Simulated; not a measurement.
hcp Co, treated with PBEsol-D3(BJ) (plane waves, PAW).

Numerical settings: plane-wave cutoff 520 eV, 24×24×14 k mesh (along the axes of the cell as run), Fermi–Dirac smearing 0.05 eV, spin-polarised with parallel moments, scalar-relativistic PAW data made under PBE.

Response to compression and expansion (c/a barely changes):

Shape and atoms are relaxed at each volume.

| V (Å³/atom) | P (GPa) | moment (μB per cell of 2 atoms) |
|---|---|---|
| 9.709 | 11.79 | 3.03 |
| 9.911 | 5.52 | 3.07 |
| 10.113 | -0.01 | 3.10 |
| 10.315 | -4.90 | 3.14 |
| 10.518 | -9.25 | 3.18 |
